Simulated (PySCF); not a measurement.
Donors bound to Al(Cl)3. Gas-phase values, no solvent. One relaxed conformer stands for each flexible species; it need not be the lowest. Strings in code marks are SMILES.

These are TPSSh-D3(BJ)/def2-TZVP // PBE0-D3(BJ)/def2-SVP run with PySCF 2.14.0 values and carry that method's errors. All candidates: neutral, multiplicity 1. Delta-SCF ions had no search for a lower state. 

- vertical ionisation energy (Delta-SCF) = 9.77 eV
- dipole moment = 1.13 D
- HOMO = -6.58 eV

Question: Say which member has these values.
(A) `COC`
(B) `CN(C)C`
(C) `[Cl][Al]([Cl])[Cl]`
(D) [Al(Cl)3(N(CH3)3)]

Answer: A, `COC`. The others give `CN(C)C`: 8.11 eV, 0.39 D, -5.36 eV; `[Cl][Al]([Cl])[Cl]`: 11.14 eV, 0.00 D, -8.64 eV; [Al(Cl)3(N(CH3)3)]: 10.02 eV, 6.40 D, -7.70 eV
